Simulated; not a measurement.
Breaking the O3–H5 bond in CH2O2 (SMILES O=CO) (multiplicity 1 held, fragments rigid). Energies count from the point at 0.972 Å.
Geometry at that point (charge 0, multiplicity 1):
```xyz
5

O     -0.61349     0.97602     0.15784
C     -0.37365    -0.18997     0.03505
O      0.84795    -0.71190    -0.16856
H     -1.11669    -0.99665     0.07137
H      1.48286     0.02347    -0.19600
```

Signs of static correlation in cc-pVDZ, with CASSCF(4,3), from runs.

```json
[
 {"R (Å)": "0.778", "T1 of restricted CCSD": "0.016", "⟨S²⟩ of UHF": "0.000", "largest double amplitude of restricted CCSD": "0.083", "weight of the CASSCF reference in MRCISD": "0.897", "CASSCF natural occupations": "2.00 1.99 0.01"},
 {"R (Å)": "0.875", "T1 of restricted CCSD": "0.017", "⟨S²⟩ of UHF": "0.000", "largest double amplitude of restricted CCSD": "0.082", "weight of the CASSCF reference in MRCISD": "0.897", "CASSCF natural occupations": "2.00 1.99 0.01"},
 {"R (Å)": "0.972", "T1 of restricted CCSD": "0.017", "⟨S²⟩ of UHF": "0.000", "largest double amplitude of restricted CCSD": "0.081", "weight of the CASSCF reference in MRCISD": "0.896", "CASSCF natural occupations": "2.00 1.98 0.02"},
 {"R (Å)": "1.069", "T1 of restricted CCSD": "0.017", "⟨S²⟩ of UHF": "0.000", "largest double amplitude of restricted CCSD": "0.081", "weight of the CASSCF reference in MRCISD": "0.896", "CASSCF natural occupations": "2.00 1.97 0.03"},
 {"R (Å)": "1.166", "T1 of restricted CCSD": "0.018", "⟨S²⟩ of UHF": "0.000", "largest double amplitude of restricted CCSD": "0.080", "weight of the CASSCF reference in MRCISD": "0.895", "CASSCF natural occupations": "2.00 1.96 0.04"},
 {"R (Å)": "1.312", "T1 of restricted CCSD": "0.019", "⟨S²⟩ of UHF": "0.000", "largest double amplitude of restricted CCSD": "0.079", "weight of the CASSCF reference in MRCISD": "0.895", "CASSCF natural occupations": "2.00 1.93 0.07"},
 {"R (Å)": "1.458", "T1 of restricted CCSD": "0.021", "⟨S²⟩ of UHF": "0.237", "largest double amplitude of restricted CCSD": "0.121", "weight of the CASSCF reference in MRCISD": "0.894", "CASSCF natural occupations": "2.00 1.89 0.11"},
 {"R (Å)": "1.701", "T1 of restricted CCSD": "0.025", "⟨S²⟩ of UHF": "0.716", "largest double amplitude of restricted CCSD": "0.218", "weight of the CASSCF reference in MRCISD": "0.894", "CASSCF natural occupations": "2.00 1.78 0.22"},
 {"R (Å)": "1.944", "T1 of restricted CCSD": "0.032", "⟨S²⟩ of UHF": "0.890", "largest double amplitude of restricted CCSD": "[?]", "weight of the CASSCF reference in MRCISD": "0.895", "CASSCF natural occupations": "2.00 1.62 0.38"},
 {"R (Å)": "2.235", "T1 of restricted CCSD": "0.043", "⟨S²⟩ of UHF": "0.966", "largest double amplitude of restricted CCSD": "[?]", "weight of the CASSCF reference in MRCISD": "0.895", "CASSCF natural occupations": "2.00 1.42 0.58"},
 {"R (Å)": "2.624", "T1 of restricted CCSD": "0.058", "⟨S²⟩ of UHF": "0.997", "largest double amplitude of restricted CCSD": "0.652", "weight of the CASSCF reference in MRCISD": "0.896", "CASSCF natural occupations": "2.00 1.23 0.77"},
 {"R (Å)": "3.110", "T1 of restricted CCSD": "0.067", "⟨S²⟩ of UHF": "1.006", "largest double amplitude of restricted CCSD": "0.797", "weight of the CASSCF reference in MRCISD": "0.896", "CASSCF natural occupations": "2.00 1.10 0.90"}
]
```

Task: Complete the blanks.

Result: 
- 1.944, largest double amplitude of restricted CCSD: 0.327
- 2.235, largest double amplitude of restricted CCSD: 0.475

Doubts at one or more of the structures used: active orbitals that take no part (SC-NEVPT2 on CASSCF(4,3)/cc-pVDZ); a restricted determinant that unrestricted orbitals would lower (R-CCSD(T)/cc-pVDZ); other coupled-cluster roots lie near (R-CCSD(T)/cc-pVDZ); T1 above 0.05 (R-CCSD(T)/cc-pVDZ, U-CCSD(T)/cc-pVDZ); a spin-contaminated determinant (U-CCSD(T)/cc-pVDZ).
